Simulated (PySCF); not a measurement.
Molecule: Maleimide (SMILES N1C(=O)C=CC1=O).

Bonds (- single, = double, # triple, : aromatic): O1=C2 1.202 Å, C2-C3 1.501 Å, C3=C4 1.337 Å, C4-C5 1.501 Å, C5=O6 1.202 Å, C5-N7 1.389 Å, N7-C2 1.389 Å. C3 carries H8; C4 carries H9; N7 carries H10.

Geometry PBE0-D3(BJ)/def2-SVP throughout; GIAO in PySCF, gas phase, one conformer, non-relativistic; equivalent atoms averaged; functional PBE0.

Task: How do the shifts δ (against H2O, TMS, NH3 at the same level) depend on the basis set? (ppm; last column core-seconds on shared hosts with different chips, so compare them loosely)

Result: 
```
    basis set  functions  O1/O6  C2/C5  C3/C4     N7  H8/H9   H10  core-s
       STO-3G         38  466.7  114.2  109.5   88.9   6.59  6.55     2.9
     pcSseg-0         69  582.7  182.7  146.8  161.3   6.74  5.18     7.5
        6-31G         69  492.3  163.4  131.4  142.1   6.65  5.61     5.8
       6-31G*        104  453.8  159.0  129.5  138.1   6.29  5.19     8.4
      cc-pVDZ        113  482.4  164.5  134.8  155.5   6.32  5.65      16
     def2-SVP        113  488.6  164.9  134.1  153.5   6.33  5.54      14
     pcSseg-1        134  518.0  172.0  141.8  168.8   6.57  5.92      10
  aug-cc-pVDZ        188  461.6  168.1  134.4  154.2   6.69  6.33      34
6-311+G(2d,p)        207  483.5  171.5  140.3  163.9   6.66  6.10      20
    def2-TZVP        235  494.3  172.9  141.7  166.6   6.66  6.07      47
      cc-pVTZ        252  495.1  171.8  140.5  165.6   6.62  6.17      49
     IGLO-III        275  497.5  176.3  145.1  167.7   6.66  6.22      60
```

Task: Which nucleus moves most, in ppm?

Result: O1/O6 (amide-type carbonyl oxygen): from 453.8 ppm with 6-31G* to 582.7 ppm with pcSseg-0. The smallest spread is 0.45 ppm, at H8/H9. Proton shifts span only some 12 ppm, so a few tenths of a ppm matter as much there as several ppm in carbon.

Task: Taking the largest basis, IGLO-III (275 functions), as the yardstick, rank the others by their worst heavy-atom deviation.

Result: def2-TZVP 3.4 ppm (235 functions), cc-pVTZ 4.6 ppm (252 functions), 6-311+G(2d,p) 14.1 ppm (207 functions), def2-SVP 14.2 ppm (113 functions), cc-pVDZ 15.1 ppm (113 functions), pcSseg-1 20.5 ppm (134 functions), 6-31G 25.6 ppm (69 functions), aug-cc-pVDZ 35.9 ppm (188 functions), 6-31G* 43.7 ppm (104 functions), STO-3G 78.8 ppm (38 functions), pcSseg-0 85.2 ppm (69 functions).

A small basis that lands close on one nucleus may do so by chance; judge by the trend and by all nuclei.
